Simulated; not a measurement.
Input:

Input:
```yaml
crystal:
  periodic: [false, false, false]
  atoms:
    - {symbol: C, position_ang: [-0.01472816, 0.01720345, -0.22317327]}
    - {symbol: O, position_ang: [1.19284945, -0.23952592, 0.09212351]}
    - {symbol: H, position_ang: [-0.76916000, -0.74418109, 0.03885234]}
    - {symbol: H, position_ang: [-0.41481351, 0.99372905, 0.09939621]}
basis:
  gaussian:
    orbitals: def2-TZVP
hamiltonian:
  xc: b3lyp
  dispersion: d3bj
magnetization: {spin_polarized: true, initial_magnetization: 2}
relax: {f_tol: 0.002, max_steps: 150}
```

Q: Which total energy does the run end on?

A: -114.44793 Eh (B3LYP-D3(BJ)/def2-TZVP), for formaldehyde relaxed in its triplet state (unrestricted, ⟨S²⟩ = 2.006), not the singlet ground state. The basis has 74 functions.
